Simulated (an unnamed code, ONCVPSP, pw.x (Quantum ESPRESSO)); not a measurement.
**Equation-of-state test of one ONCV potential (Cm)**

| Item | Value |
| --- | --- |
| Element | Cm (Z = 96) |
| Generator | ONCVPSP 4.0.1.1 (patched build) |
| Type | optimised norm-conserving Vanderbilt (ONCV) |
| Functional | PBE |
| Relativity | scalar-relativistic |
| Frozen core | [Xe] 4f14 5d10 6s2 |
| Valence charge | 16 |
| Reference configuration | 5f7 6p6 6d1 7s2 |
| Partial waves | 7s: rc 3.45 bohr, ncon 4, nbas 8, qcut 1.9 1/bohr, 1 projector; 6p: rc 2.15 bohr, ncon 3, nbas 6, qcut 7.9 1/bohr, 1 projector; 6d: rc 4.00 bohr, ncon 4, nbas 9, qcut 3.9 1/bohr, 3 projectors, debl 0.4 Ha; 5f: rc 1.50 bohr, ncon 3, nbas 8, qcut 11.8 1/bohr, 1 projector |
| Local potential | polynomial inside 1.45 bohr (lpopt 5, dvloc0 1 Ha) |
| Core correction | Teter function, fcfact 2, rcfact 1.35 |

Atomic tests: cutoffs needed: 51 Ha and 58 Ha (the cutoffs (Ha) at which the residual kinetic energy of the hardest occupied pseudo-wave falls to 1 and 0.1 mHa per electron); ghost test: ghosts flagged at negative energy: s at -188.5 eV, s at -9.6 eV; GHOST(+) flagged for d at 70.7 eV; a true bound ghost makes a file unfit for plane-wave use; configuration tests: 1 of 4 tests not solved or not reliable.

Crystal test: bcc Cm in pw.x 7.5, no spin, 12³ k-points, Fermi–Dirac smearing 0.01 Ry, cutoffs 135/540 Ry. The reference is all-electron LAPW (unnamed code) with the same functional, mesh and smearing; V0 and B0 come from Birch–Murnaghan fits to the pressures at five volumes. Errors are pseudo minus all-electron; Δ is the rms difference of the E(V) curves that follow from these fits, minima aligned, over ±6 % about the mean V0. Mesh and smearing are coarse, so the numbers serve the comparison and aren't converged zero-temperature values; the lattice is a test structure that the element need not adopt. Spin polarisation and strong correlation are left out, which matters for this element.

| V (Å³/atom) | P all-electron (GPa) | P pseudo (GPa) |
| --- | --- | --- |
| 28.474 | -12.71 | -27.27 |
| 29.224 | -12.40 | -26.86 |
| 29.973 | -12.09 | -26.45 |
| 30.722 | -11.78 | -26.04 |
| 31.472 | -11.48 | -25.62 |

The all-electron pressure does not pass through zero within these volumes, so pressures are compared.

Pseudopotential: mean pressure error (GPa): -14.36. The largest radius (4.00 bohr) exceeds half the bond length (3.20 bohr), so the spheres overlap, which is one possible source of error among others. This is a poor potential for the solid. Note: ghosts flagged at negative energy: s at -188.5 eV, s at -9.6 eV; GHOST(+) flagged for d at 70.7 eV. A true bound ghost makes a file unfit for plane-wave use. Atomic configuration tests: 1 of 4 tests not solved or not reliable.

Problem. At the middle volume, how do free energy and pressure move when the wave cutoff is lowered (ecutrho kept at four times it)?

Solution.

| cutoff (Ry) | shift of F (meV/atom) | shift of P (GPa) |
| --- | --- | --- |
| 61 | +4976.9 | -80.51 |
| 81 | +854.8 | -24.91 |
| 108 | +16.9 | -1.20 |

The run at the middle volume (72 k-points, 15 iterations) took about 3.6 min on one core of a shared host (Neoverse-N1, 64 threads, 124 GiB, load 55).
